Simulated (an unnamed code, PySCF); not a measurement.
Gas-phase reaction (SMILES): COC(C)OC + 2 C (CH4) + 2 O (H2O) → CC (C2H6) [ethane] + 4 CO (CH4O) [methanol]; bond separation energy.

Geometries: B3LYP-D3(BJ)/def2-TZVP minima from the unnamed code, one conformer each, not searched for the lowest. Valence correlation only, unless marked. Spin-orbit coupling is left out. Non-relativistic. Basis-set limits of correlation are two-point, X^-3; Hartree-Fock from the larger set. [CCSD(T)-MP2]/basis is that difference in the basis named. Thermal terms are rigid-rotor harmonic-oscillator values from B3LYP-D3(BJ) frequencies (unnamed code or PySCF) at 298.15 K and 1 atm. 1 Eh = 627.5095 kcal/mol.

```csv
species,"E, RI-MP2/CBS(cc-pVTZ,cc-pVQZ)+[CCSD(T)-MP2]/cc-pVTZ (unnamed code) (Eh)","E, PBE/def2-TZVPD (unnamed code) (Eh)",H - E (Eh)
COC(C)OC,-308.54377,-308.60899,0.14923
C (CH4),-40.46125,-40.46301,0.04840
CC (C2H6),-79.71807,-79.73096,0.07887
CO (CH4O),-115.61425,-115.63215,0.05533
O (H2O),-76.37659,-76.38111,0.02495
```

**Question.** Work out ΔE and ΔH at 298.15 K at the first level, then ΔH at the second.

**Answer.** 
1. ΔE = [(-79.71807) + 4×(-115.61425)] - [(-308.54377) + 2×(-40.46125) + 2×(-76.37659)] = 0.04438 Eh = 27.8 kcal/mol at RI-MP2/CBS(cc-pVTZ,cc-pVQZ)+[CCSD(T)-MP2]/cc-pVTZ.
2. The terms H - E add up to 0.00426 Eh, so ΔH = (0.04438 + (0.00426))×627.5095 = 30.5 kcal/mol.
3. At PBE/def2-TZVPD the same steps give ΔE = 23.6 and ΔH = 26.3 kcal/mol, a shift of -4.2 from the first level.
4. Tabulated enthalpies of formation (COC(C)OC -93.1 kcal/mol, CRC Handbook; C (CH4) -17.8 kcal/mol, ATcT 1.112; CC (C2H6) -20.0 kcal/mol, ATcT 1.112; CO (CH4O) -48.0 kcal/mol, ATcT 1.112; O (H2O) -57.8 kcal/mol, ATcT 1.112) give ΔH = 32.3, so the errors are -1.8 and -6.0 kcal/mol; the tables hold anharmonic motion, scalar relativity, and any other conformers, which both levels lack, and core correlation, which the frozen-core level lacks. G2/97 and CRC values are older and not checked against later work.
